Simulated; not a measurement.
Job for the program: U-PBE/cc-pVTZ on BN, 2S+1 = 3, a point of a bond scan (R = 1.186 Å).

Input:
```yaml
crystal:
  periodic: [false, false, false]
  atoms:
    - {symbol: B, position_ang: [-0.00000000, -0.00000000, -0.76883392]}
    - {symbol: N, position_ang: [0.00000000, 0.00000000, 0.41736698]}
basis:
  gaussian:
    orbitals: cc-pVTZ
hamiltonian:
  xc: {name: PBE}
magnetization: {spin_polarized: true, initial_magnetization: 2}
```

**Question.** What total energy does the run end on?

**Answer.** -79.3058 hartree.
